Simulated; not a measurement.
Job for the program: R-CCSD(T)/aug-cc-pVTZ on H2O (SMILES O) with ghost functions.

Input:
```yaml
crystal:
  periodic: [false, false, false]
  atoms:
    - {symbol: O, position_ang: [-0.11786299, 0.47640882, -0.54995789]}
    - {symbol: H, position_ang: [0.71182321, 0.02537940, -0.36267374]}
    - {symbol: H, position_ang: [-0.44368479, 0.75882887, 0.31090722]}
basis:
  gaussian:
    orbitals: aug-cc-pVTZ
    ghost_atoms:
      - {symbol: C, position_ang: [-0.01156327, -0.11300561, 2.89011550]}
      - {symbol: H, position_ang: [0.99656198, 0.20099050, 2.62119214]}
      - {symbol: H, position_ang: [-0.67512044, 0.75185024, 2.89035600]}
      - {symbol: H, position_ang: [-0.37225496, -0.85410555, 2.17801605]}
      - {symbol: H, position_ang: [0.00284445, -0.54893085, 3.88768074]}
magnetization: {spin_polarized: false}
correlation: {method: ccsd_t, electrons: outside_noble_gas}
scf: {lower_state_search: off}
```

The log:

```
WARN dft: RAYON_NUM_THREADS=1 ignored (pool sized by the plan → 1); use --threads N
Functional definition: HF
these checks for a lower state are left out or cut short: stability, starts, cluster_reference, orbital_swaps, neighbouring_geometries, increment
integrals: 1.24 GiB planned
1280 factors; integrals over basis functions are off by at most 1.0e-3 eV
mean field: 0.55 GiB planned
mean field evaluation 1: about -2067.8279 eV, gradient 3.4e1 eV
mean field evaluation 2: about -2067.8278 eV, gradient 3.4e1 eV
mean field evaluation 4: about -2069.6969 eV, gradient 1.4e0 eV
mean field evaluation 8: about -2069.7046 eV, gradient 4.5e-5 eV
mean field -2069.70460785 eV, -76.0602414424 hartree, gradient 2.1e-6 eV, S^2 0.000000; 0 other end points of the search recorded, 0 dependent functions left out
1 core orbitals not correlated
reference -2069.70460785 eV, -76.0602414424 hartree; 4, 4 occupied and 225, 225 virtual orbitals, 1280 factors
second order -7.31837270 eV of doubles, -0.00000000 eV of singles
coupled cluster: 1.33 GiB planned
cycle   1  -7.27622221 eV  change    4.2e-2 eV  update   4.8e-2
cycle   2  -7.41431556 eV  change   -1.4e-1 eV  update   1.3e-2
cycle   3  -7.44887650 eV  change   -3.5e-2 eV  update   6.2e-3
cycle   4  -7.44490546 eV  change    4.0e-3 eV  update   1.3e-3
cycle   5  -7.44464129 eV  change    2.6e-4 eV  update   5.1e-4
cycle   6  -7.44478790 eV  change   -1.5e-4 eV  update   1.4e-4
cycle   7  -7.44474129 eV  change    4.7e-5 eV  update   5.1e-5
cycle   8  -7.44472229 eV  change    1.9e-5 eV  update   1.6e-5
cycle   9  -7.44472110 eV  change    1.2e-6 eV  update   5.5e-6
perturbative correction -0.23654940 eV, -0.0086930300 hartree
Total energy: -2077.38587835 eV, -76.3425229265 hartree
Checks for a lower state left out: stability, starts, cluster_reference, orbital_swaps, neighbouring_geometries, increment
```

The run converged.

Cost: about 7 core-minutes (a rough figure).
